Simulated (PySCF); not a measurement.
Gas-phase reaction: AlH(CH3)2 + 2 C3H3 (propargyl) ⇌ AlH + 2 C4H6 (cyclic)

Computed with PySCF and rigid-rotor harmonic-oscillator thermochemistry at 1 bar. † marks an energy on the PBE0/def2-TZVP geometry and frequencies; other levels use their own. MP2 freezes the core. 6-31G* has spherical d functions here. Open shells (unrestricted): C3H3 (propargyl) (multiplicity 2); the rest are closed-shell singlets. B3LYP is the form with VWN-RPA correlation. AlH(CH3)2: computed as isolated molecules; such fragments, hydroxides, amides, oligomers or adducts are transient or little studied in the gas. MP2 isn't extrapolated to the basis-set limit. Warning, spin contamination: C3H3 (propargyl) (HF/6-31G*, MP2/def2-TZVPP†).

```json
[
 {"level": "B3LYP/def2-TZVP†", "ΔH°(298 K), kJ": "___"},
 {"level": "BLYP/def2-TZVP†", "ΔH°(298 K), kJ": "-54"},
 {"level": "HF/6-31G*", "ΔH°(298 K), kJ": "-20"},
 {"level": "MP2/def2-TZVPP†", "ΔH°(298 K), kJ": "___"},
 {"level": "PBE0/def2-QZVP†", "ΔH°(298 K), kJ": "-134"},
 {"level": "LDA/def2-TZVP†", "ΔH°(298 K), kJ": "___"}
]
```

Q: What belongs in the gaps?

A: 
- B3LYP/def2-TZVP†, ΔH°(298 K), kJ: -78
- MP2/def2-TZVPP†, ΔH°(298 K), kJ: -206
- LDA/def2-TZVP†, ΔH°(298 K), kJ: -207
